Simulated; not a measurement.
The input, for the program:

```yaml
crystal:
  periodic: [false, false, false]
  atoms:
    - {symbol: Ga, position_ang: [0.381905, 0.000000, 2.029842]}
    - {symbol: Be, position_ang: [-0.402115, 0.000000, -0.368869]}
    - {symbol: H, position_ang: [0.020210, 0.000000, -1.660972]}
basis:
  gaussian: {orbitals: 6-31G}
magnetization: {spin_polarized: false}
correlation: {method: ccsd, electrons: all, diis_vectors: 1}
scf: {omitted_lower_state_checks: [cluster_reference]}
output: {forces: true}
```

```sh
$ dft run in.yaml --threads 1 --pin off --events-out ev --progress --plain --max-ram 2393MiB
```

Q: Roughly how long does this take on 1 thread of INTEL XEON PLATINUM 8581C, shared host, and how much host memory?

A: 2.3 s wall and 0.16 GiB.

```
these checks for a lower state are left out or cut short: cluster_reference
407 factors; integrals over basis functions are off by at most 3.4e-4 eV
mean field evaluation 1: about -52736.7648 eV, gradient 8.5e0 eV
mean field evaluation 2: about -52736.8553 eV, gradient 8.8e0 eV
mean field evaluation 4: about -52737.6480 eV, gradient 1.3e0 eV
mean field evaluation 8: about -52737.6560 eV, gradient 6.9e-4 eV
mean field evaluation 16: about -52733.2267 eV, gradient 9.8e0 eV
mean field -52737.65600757 eV, -1938.0731114111 hartree, gradient 2.4e-6 eV, S^2 0.000000; 1 other end points of the search recorded, 0 dependent functions left out; unrestricted orbitals would lower it
reference -52737.65600757 eV, -1938.0731114111 hartree; 18, 18 occupied and 22, 22 virtual orbitals, 407 factors
second order -7.32770822 eV of doubles, -0.00000000 eV of singles
cycle   1  -6.87512959 eV  change    4.5e-1 eV  update   8.5e-2
cycle   2  -7.31230036 eV  change   -4.4e-1 eV  update   3.8e-2
cycle   3  -7.24660772 eV  change    6.6e-2 eV  update   1.8e-2
cycle   4  -7.30918507 eV  change   -6.3e-2 eV  update   9.2e-3
cycle   5  -7.29325698 eV  change    1.6e-2 eV  update   5.7e-3
...
cycle  22  -7.30643661 eV  change   -4.6e-6 eV  update   1.5e-5
cycle  23  -7.30643637 eV  change    2.4e-7 eV  update   1.2e-5
cycle  24  -7.30643840 eV  change   -2.0e-6 eV  update   9.1e-6
cycle  25  -7.30643845 eV  change   -5.3e-8 eV  update   7.2e-6
cycle  26  -7.30643945 eV  change   -1.0e-6 eV  update   5.5e-6
cycle  27  -7.30643950 eV  change   -4.8e-8 eV  update   4.2e-6
cycle  28  -7.30643989 eV  change   -3.9e-7 eV  update   3.3e-6
cycle  29  -7.30643999 eV  change   -1.1e-7 eV  update   2.6e-6
cycle  30  -7.30644019 eV  change   -2.0e-7 eV  update   2.0e-6
cycle  31  -7.30644022 eV  change   -3.0e-8 eV  update   1.6e-6
the calculation of the forces begins
Total energy: -52744.96244779 eV, -1938.3416181367 hartree
Atom 0 at     0.381905     0.000000     2.029842 Å, force    -0.107125    -0.000000     0.098419 eV/Å
Atom 1 at    -0.402115     0.000000    -0.368869 Å, force     0.246762     0.000000     0.265515 eV/Å
Atom 2 at     0.020210     0.000000    -1.660972 Å, force    -0.139637    -0.000000    -0.363934 eV/Å
Dipole moment:    -0.132997    -0.000000     0.107320 e Å
Checks for a lower state left out: cluster_reference
```

Forces (eV/Å):
```
Ga  -0.107  0.000  0.098
Be   0.247  0.000  0.266
H   -0.140  0.000 -0.364
```

Hardware used: one thread of Intel Xeon Platinum 8581C. The machine was shared, and the program was a development build.
